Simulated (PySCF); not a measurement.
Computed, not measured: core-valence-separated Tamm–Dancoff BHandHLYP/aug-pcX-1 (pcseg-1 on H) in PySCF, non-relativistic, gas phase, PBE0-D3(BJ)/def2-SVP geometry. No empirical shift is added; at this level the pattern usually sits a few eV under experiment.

Main lines of an unknown, eV (oscillator strength): C K: 282.6 (0.053), 282.7 (0.069), 285.7 (0.009), 285.7 (0.009), 286.0 (0.016); F K: 685.4 (0.025), 686.5 (0.009), 687.2 (0.003), 687.4 (0.004). Listed: the first five lines at most of each edge with a tenth or more of its strongest line's intensity; roots within 0.03 eV on the same or equivalent atoms are summed. Only the lowest roots were sought, and the top ones are left out.

Question: Which candidate gives them?
A. `C/C=C(/C)F`
B. `FCC1CC1`
C. `C=CCCF`
D. `CC/C=C/F`

Answer: C. 

- `C=CCCF`: C K: 282.6 (0.053), 282.7 (0.069), 285.7 (0.009), 285.7 (0.009), 286.0 (0.016); F K: 685.4 (0.025), 686.5 (0.009), 687.2 (0.003), 687.4 (0.004). First C line listed at 282.6 eV, hole on the terminal =CH2 carbon (1s→π*); first F line listed at 685.4 eV, hole on the alkyl fluorine.
- `FCC1CC1`: C K: 285.9 (0.019), 285.9 (0.018), 286.1 (0.045), 286.6 (0.019), 286.7 (0.024); F K: 685.4 (0.025), 686.4 (0.009), 687.1 (0.003), 687.5 (0.007), 688.1 (0.003). First C line listed at 285.9 eV, hole on the three-membered-ring carbon; first F line listed at 685.4 eV, hole on the alkyl fluorine.
- `CC/C=C/F`: C K: 283.0 (0.060), 284.8 (0.068), 285.4 (0.008), 285.8 (0.013), 286.0 (0.019); F K: 686.1 (0.010), 686.4 (0.017), 687.4 (0.016), 687.7 (0.002), 688.4 (0.005). First C line listed at 283.0 eV, hole on the alkene CH carbon (1s→π*); first F line listed at 686.1 eV, hole on the vinyl fluorine.
- `C/C=C(/C)F`: C K: 283.3 (0.058), 285.0 (0.071), 285.6 (0.016), 285.7 (0.008), 286.0 (0.014); F K: 686.2 (0.016), 686.3 (0.010), 687.4 (0.017), 687.6 (0.004), 688.1 (0.002). First C line listed at 283.3 eV, hole on the alkene CH carbon (1s→π*); first F line listed at 686.2 eV, hole on the vinyl fluorine.

One conformer each; other structures than these candidates weren't tested.

The values belong to the conformer `[CH2:1]=[CH:2][CH2:3][CH2:4][F:5]`: C1–C2–C3–C4 125°, C2–C3–C4–F5 60°.

Timing: 4 timed runs behind this (inputs of 12 atoms) needed 10 to 30 s of wall time each, on one thread of Arm Neoverse V2 (where recorded). Some hosts were shared, so the times are rough.
